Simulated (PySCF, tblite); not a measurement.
**2-methoxypropene (C₄H₈O): isotopologues and vibrational averages**

Aim: rotational constants, zero-point energies and shieldings of isotopologues of 2-methoxypropene (C₄H₈O) (`C=C(C)OC`).

Programs: PySCF 2.14.0 with density-fitted response routines of our own, and tblite 0.8.0. All values are computed, except where a source is named. Atoms count from 0 throughout.

### 1 The starting structure

13 atoms, charge 0, multiplicity 1; geometry from: force field or distance geometry start.

Bonds of the start (Å): C0–C1 1.34, C0–H5 1.03, C0–H6 1.14, C1–C2 1.42, C1–O3 1.38, C2–H7 1.14, C2–H8 1.13, C2–H9 1.12, C4–H10 1.09, C4–H11 1.14, C4–H12 1.11, O3–C4 1.44.

### 2 GFN2-xTB relaxation, lowest of a short conformer search

Job settings and geometry (Å):

```
{"job": {"xc": "GFN2-xTB", "basis": "xTB", "kind": "relax"}, "charge": 0, "multiplicity": 1}
C      0.338900     1.043000    -0.790400
C     -0.453600     0.065700    -0.328700
C     -1.862200     0.159700    -0.463400
O      0.178000    -0.980700     0.310100
C      1.579500    -0.957200     0.634400
H      1.366500     1.055800    -0.713000
H     -0.203300     1.903700    -1.305100
H     -2.030100     0.903500    -1.305600
H     -2.237100    -0.861400    -0.775100
H     -2.467400     0.510800     0.417400
H      1.930800    -1.871100     1.109900
H      2.049100    -0.966400    -0.409400
H      1.793400    -0.003500     1.161600
```

The run is started by

```console
> OMP_NUM_THREADS=1 python ens_run.py task.json out
```

The driver reads the study from task.json and runs its stages one after another.

Output:

```text
step      E/eV     max force
  0    -453.00100    4.778
  1    -453.44426    2.814
  2    -453.53653    1.733
  3    -453.61350    0.778
  4    -453.67764    0.490
  5    -453.69702    0.435
  6    -453.71594    0.356
  7    -453.73514    0.459
  8    -453.75248    0.358
  9    -453.76383    0.320
 10    -453.77436    0.250
 11    -453.78655    0.320
 12    -453.79792    0.320
 13    -453.80578    0.221
 14    -453.81084    0.168
 15    -453.81473    0.192
 16    -453.81754    0.129
 17    -453.81890    0.087
 18    -453.81956    0.073
 19    -453.82016    0.078
 20    -453.82085    0.077
 21    -453.82143    0.075
 22    -453.82175    0.042
 23    -453.82191    0.033
 24    -453.82203    0.037
 25    -453.82216    0.040
 26    -453.82226    0.030
 27    -453.82234    0.028
 28    -453.82241    0.023
 29    -453.82248    0.024
 30    -453.82255    0.021
 31    -453.82260    0.020
 32    -453.82264    0.014
 33    -453.82267    0.014
 34    -453.82269    0.013
 35    -453.82271    0.016
 36    -453.82274    0.013
 37    -453.82275    0.013
 38    -453.82278    0.013
 39    -453.82281    0.019
 40    -453.82285    0.023
 41    -453.82289    0.016
 42    -453.82292    0.017
 43    -453.82296    0.019
 44    -453.82303    0.025
 45    -453.82311    0.030
 46    -453.82320    0.026
 47    -453.82327    0.025
 48    -453.82334    0.027
 49    -453.82343    0.039
 50    -453.82357    0.044
 51    -453.82371    0.036
 52    -453.82382    0.033
 53    -453.82390    0.029
 54    -453.82397    0.022
 55    -453.82404    0.022
 56    -453.82409    0.025
 57    -453.82414    0.025
 58    -453.82419    0.020
 59    -453.82423    0.020
 60    -453.82427    0.018
 61    -453.82433    0.025
 62    -453.82439    0.032
 63    -453.82449    0.031
 64    -453.82457    0.025
 65    -453.82461    0.016
 66    -453.82464    0.015
 67    -453.82467    0.021
 68    -453.82472    0.024
 69    -453.82479    0.023
 70    -453.82487    0.024
 71    -453.82495    0.024
 72    -453.82507    0.036
 73    -453.82521    0.036
 74    -453.82533    0.033
 75    -453.82540    0.026
 76    -453.82542    0.020
 77    -453.82546    0.022
 78    -453.82549    0.013
 79    -453.82552    0.011
 80    -453.82552    0.008
 81    -453.82553    0.005
 82    -453.82553    0.004
```

Gain 0.825 eV; displacement 0.21 Å root mean square.

### 3 Tight optimisation and Hessian

Job settings and geometry (Å):

```
{"job": {"xc": "PBE0", "basis": "pcSseg-1", "grid": 2, "temperatures": [200, 400], "kind": "geom"}, "charge": 0, "multiplicity": 1}
C      0.372303     1.148219    -0.891723
C     -0.360867     0.183296    -0.351612
C     -1.853871     0.105867    -0.472514
O      0.108769    -0.867760     0.383424
C      1.493344    -0.953916     0.603637
H      1.441578     1.203339    -0.804663
H     -0.098675     1.932668    -1.453213
H     -2.233947     0.928692    -1.068605
H     -2.136109    -0.838232    -0.934650
H     -2.304528     0.137879     0.517742
H      1.646132    -1.845428     1.209860
H      2.041513    -1.054856    -0.338776
H      1.866805    -0.077821     1.143689
```

Output:

```text
step   0  E = -6316.6256600 eV  max force = 0.55725
step   1  E = -6316.6433385 eV  max force = 0.08526
step   2  E = -6316.6433528 eV  max force = 0.01812
step   3  E = -6316.6435777 eV  max force = 0.04891
step   4  E = -6316.6436465 eV  max force = 0.01030
step   5  E = -6316.6436575 eV  max force = 0.00158
step   6  E = -6316.6436577 eV  max force = 0.00029
step   7  E = -6316.6436577 eV  max force = 0.00029
step   8  E = -6316.6436577 eV  max force = 0.00010
harmonic wavenumbers (cm-1): 149.9 166.6 258.1 314.1 415.1 523.8 547.5 733.1 819.5 861.4 953.0 1009.3 1067.1 1149.7 1176.7 1223.5 1334.6 1394.8 1428.9 1459.9 1471.5 1479.9 1481.4 1498.7 1723.1 3022.8 3055.8 3094.5 3126.4 3166.7 3170.7 3192.6 3278.9
```

Run time: 9.6 min. Hardware: 1 thread of AMD EPYC 7R13, shared host; peak memory 0.66 GiB.

### 4 Displacements along the modes, parent

Job settings and geometry (Å):

```
{"job": {"xc": "PBE0", "basis": "pcSseg-1", "grid": 2, "temperatures": [200, 400], "kind": "vib", "mass_numbers": [12, 12, 12, 16, 12, 1, 1, 1, 1, 1, 1, 1, 1]}, "charge": 0, "multiplicity": 1}
C      0.389868     1.144508    -0.891726
C     -0.364456     0.183060    -0.350236
C     -1.849336     0.101467    -0.468180
O      0.096581    -0.858837     0.383958
C      1.484540    -0.945030     0.599800
H      1.469392     1.183928    -0.793176
H     -0.086652     1.934330    -1.462626
H     -2.245555     0.931005    -1.057610
H     -2.138395    -0.843834    -0.942151
H     -2.308297     0.119204     0.527247
H      1.645147    -1.839849     1.204723
H      2.030312    -1.042497    -0.348946
H      1.859298    -0.065508     1.141518
```

Output:

```text
mode    cm-1    km/mol   phi_rrr   E(+)/cm-1  E(-)/cm-1
  1    149.91     8.45       0.1      28.80      28.88
  2    166.62     0.00      -8.4      70.71      71.67
  3    258.08     0.19     -12.2      63.11      64.36
  4    314.11     4.83      54.1      58.77      54.89
  5    415.08     1.13       7.3      75.25      74.78
  6    523.81     2.47       1.7      95.04      94.94
  7    547.45     1.81     -16.1      98.13      99.44
  8    733.05     0.06       3.6     134.91     134.55
  9    819.46    82.25      -0.8     150.81     150.97
 10    861.38    14.68      99.5     158.64     151.60
 11    952.99    13.98       9.5     172.50     171.77
 12   1009.32     2.17     -13.6     181.59     182.70
 13   1067.15     2.30      -0.8     192.50     192.56
 14   1149.68    56.00    -239.3     198.69     215.92
 15   1176.71     0.65      -3.0     212.36     212.62
 16   1223.55     8.36     -31.7     219.57     221.75
 17   1334.62   148.49     -72.3     237.71     242.92
 18   1394.81    48.29     -12.8     250.72     251.68
 19   1428.89    19.96      85.8     260.47     254.26
 20   1459.90    11.26      -1.3     262.82     262.91
 21   1471.46    21.36      38.9     266.40     263.51
 22   1479.85    11.71       1.5     266.53     266.47
 23   1481.43    11.78      -9.1     266.40     267.05
 24   1498.66    13.18      84.7     272.92     266.73
 25   1723.13   139.68    -344.9     298.23     323.05
 26   3022.78    36.00    1177.4     588.55     503.94
 27   3055.84    14.41    1094.4     591.23     512.55
 28   3094.53    32.97       6.3     560.27     559.80
 29   3126.45     7.53      -2.1     565.65     565.80
 30   3166.73    12.83    1656.5     634.18     515.20
 31   3170.72     9.00   -1349.7     526.20     623.16
 32   3192.62     0.23    1300.4     623.91     530.39
 33   3278.88     4.19      -5.5     592.86     593.30
```

Run time: 11 min. Hardware: 1 thread of AMD EPYC 7R13, shared host; peak memory 0.64 GiB.

### 5 Displacements along the modes, 2H at atom 6

The job, as its differences from that of step 4:

```diff
@@ -1,2 +1,2 @@
-{"job": {"xc": "PBE0", "basis": "pcSseg-1", "grid": 2, "temperatures": [200, 400], "kind": "vib", "mass_numbers": [12, 12, 12, 16, 12, 1, 1, 1, 1, 1, 1, 1, 1]}, "charge": 0, "multiplicity": 1}
+{"job": {"xc": "PBE0", "basis": "pcSseg-1", "grid": 2, "temperatures": [200, 400], "kind": "vib", "mass_numbers": [12, 12, 12, 16, 12, 1, 2, 1, 1, 1, 1, 1, 1]}, "charge": 0, "multiplicity": 1}
 C      0.389868     1.144508    -0.891726
```

Output:

```text
mode    cm-1    km/mol   phi_rrr   E(+)/cm-1  E(-)/cm-1
  1    149.40     8.47      -0.2      28.77      28.69
  2    166.57     0.00       8.5      71.62      70.65
  3    256.31     0.20     -12.3      63.12      64.37
  4    311.51     4.81      57.4      58.43      54.30
  5    395.12     1.04      20.4      72.21      70.80
  6    519.17     0.84       1.9      94.32      94.19
  7    529.27     0.85     -22.7      94.57      96.35
  8    571.92     7.52       2.6     104.96     104.67
  9    796.98    65.31       1.1     147.86     147.81
 10    836.40    17.85      52.8     152.72     148.90
 11    861.81     7.68      95.8     158.63     151.86
 12    995.18     1.46      10.8     179.96     179.09
 13   1065.48     1.29       0.8     192.27     192.20
 14   1141.32    42.62     209.8     213.33     198.21
 15   1176.69     0.71      -3.7     212.34     212.64
 16   1215.10     1.24     -18.5     218.54     219.79
 17   1284.22    88.07      99.7     235.12     227.86
 18   1338.96    91.26      37.3     242.46     239.78
 19   1414.26    60.91    -112.5     250.69     258.85
 20   1459.86    11.07      -1.8     262.80     262.92
 21   1470.53    13.10     -43.4     263.37     266.58
 22   1472.23    21.83     -58.0     262.93     267.18
 23   1480.08    11.13     -11.2     266.16     266.93
 24   1497.11    12.94     -97.1     266.04     273.12
 25   1704.77   134.47     328.7     319.14     295.48
 26   2385.67     1.92    1189.1     474.98     389.57
 27   3022.77    36.04   -1177.4     503.94     588.55
 28   3055.86    14.47   -1094.7     512.54     591.25
 29   3094.53    32.92      -6.3     559.80     560.27
 30   3126.45     7.53       2.1     565.80     565.65
 31   3166.73    12.78   -1656.6     515.20     634.18
 32   3170.87     8.91    1363.3     623.72     525.78
 33   3238.62     3.64   -1945.7     518.55     658.25
```

It took 11 min on 1 thread of AMD EPYC 7R13, shared host; peak memory 0.65 GiB.

### 6 Vibrational averages by isotopologue

Job settings and geometry (Å):

```
{"job": {"xc": "PBE0", "basis": "pcSseg-1", "grid": 2, "temperatures": [200, 400], "kind": "iso"}, "charge": 0, "multiplicity": 1}
C      0.389868     1.144508    -0.891726
C     -0.364456     0.183060    -0.350236
C     -1.849336     0.101467    -0.468180
O      0.096581    -0.858837     0.383958
C      1.484540    -0.945030     0.599800
H      1.469392     1.183928    -0.793176
H     -0.086652     1.934330    -1.462626
H     -2.245555     0.931005    -1.057610
H     -2.138395    -0.843834    -0.942151
H     -2.308297     0.119204     0.527247
H      1.645147    -1.839849     1.204723
H      2.030312    -1.042497    -0.348946
H      1.859298    -0.065508     1.141518
```

Output:

```text
parent
  Be/MHz 9065.92 4125.418 2940.327
  B0/MHz 8977.44 4086.65 2911.863
  ZPE/cm-1 24874.8
  <sigma>(0 K)/ppm 98.435 13.817 158.097 196.622 125.878 27.091 26.979 29.185 28.849 28.857 26.955 27.448 27.451
2H at atom 6
  Be/MHz 8471.374 4059.29 2842.618
  B0/MHz 8397.641 4019.879 2815.437
  ZPE/cm-1 24185.9
  <sigma>(0 K)/ppm 98.734 13.890 158.159 196.929 125.875 27.104 27.064 29.187 28.851 28.860 26.955 27.448 27.452
```

Rotational constants (MHz) at equilibrium and in the ground state:

```csv
isotopologue,Be,B0,zero-point change (cm⁻¹)
parent,"9065.9, 4125.4, 2940.3","8977.4, 4086.7, 2911.9",0.0
2H at atom 6,"8471.4, 4059.3, 2842.6","8397.6, 4019.9, 2815.4",-689.0
```

Shieldings of the first species (ppm): at equilibrium, the vibrational parts at 0 K, and the averages:

```csv
atom,equilibrium,anharmonic,harmonic,0 K,200 K,400 K
C0,102.52,-0.79,-3.30,98.43,98.18,97.62
C1,16.92,-1.08,-2.02,13.82,13.60,13.04
C2,162.11,0.89,-4.90,158.10,157.98,157.67
O3,208.42,-1.69,-10.11,196.62,196.76,196.54
C4,130.12,-0.08,-4.16,125.88,125.69,125.33
H5,27.66,-0.04,-0.53,27.09,27.06,26.98
H6,27.48,-0.06,-0.45,26.98,26.96,26.91
H7,29.87,0.17,-0.85,29.19,29.15,29.08
H8,29.50,0.17,-0.82,28.85,28.84,28.81
H9,29.49,0.18,-0.81,28.86,28.85,28.84
H10,27.58,-0.01,-0.62,26.95,26.96,26.95
H11,28.12,-0.01,-0.67,27.45,27.43,27.38
H12,28.12,0.00,-0.67,27.45,27.43,27.38
```

Isotope effects on the shieldings at 0 K (ppb; positive means more shielded):

```csv
atom,2H at atom 6
C0,300
C1,73
C2,63
O3,308
C4,-3
H5,13
H6,85
H7,2
H8,2
H9,3
H10,0
H11,0
H12,0
```

### 7 Results

| quantity | value |
| --- | --- |
| point group | Cs |
| B0 of the first species | 8977.4, 4086.7, 2911.9 MHz |
| zero-point energy | 24875 cm⁻¹ |
| zero-point change of σ(O3) | -11.79 ppm |

In words: Zero-point motion changes the shielding of O3 most, by -11.79 ppm. The largest secondary isotope effect is 308 ppb on O3, 3 bonds from the change (2H at atom 6). The job flags a low mode; perturbation theory is less sure for low modes. Internal rotors are held in one well.
